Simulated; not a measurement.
C4H6, SMILES `C=C1CC1` (charge 0, multiplicity 1).

Method: B3LYP/cc-pVTZ // B3LYP-D3(BJ)/def2-TZVP.

Input:
```yaml
crystal:
  periodic: [false, false, false]
  atoms:
    - { symbol: C, position_ang: [1.627487, 0.23586, 0.320007] }
    - { symbol: C, position_ang: [0.349565, 0.050655, 0.068725] }
    - { symbol: C, position_ang: [-0.830238, -0.804058, 0.188781] }
    - { symbol: C, position_ang: [-0.886617, 0.555248, -0.526358] }
    - { symbol: H, position_ang: [2.208689, -0.503554, 0.858238] }
    - { symbol: H, position_ang: [2.140735, 1.133882, -0.00303] }
    - { symbol: H, position_ang: [-0.892177, -1.697706, -0.42176] }
    - { symbol: H, position_ang: [-1.319277, -0.887071, 1.152709] }
    - { symbol: H, position_ang: [-1.412541, 1.363728, -0.031416] }
    - { symbol: H, position_ang: [-0.985623, 0.553016, -1.605895] }
basis:
  gaussian: { orbitals: cc-pVTZ }
hamiltonian:
  xc: b3lyp
```

Output:

```
Functional definition: B3LYP
1016 factors; their error is unknown
mean field evaluation 1: about -4236.8007 eV, gradient 6.0e1 eV
mean field evaluation 2: about -4232.5363 eV, gradient 7.2e1 eV
mean field evaluation 4: about -4245.5481 eV, gradient 5.9e0 eV
mean field evaluation 8: about -4245.6159 eV, gradient 3.3e-1 eV
mean field -4245.61607516 eV, -156.0235129802 hartree, gradient 4.1e-5 eV, S^2 0.000000; 0 other end points of the search recorded, 0 dependent functions left out
reference -4245.61631082 eV, -156.0235216407 hartree; 15, 15 occupied and 189, 189 virtual orbitals, 1016 factors
Total energy: -4245.61631082 eV, -156.0235216407 hartree
```
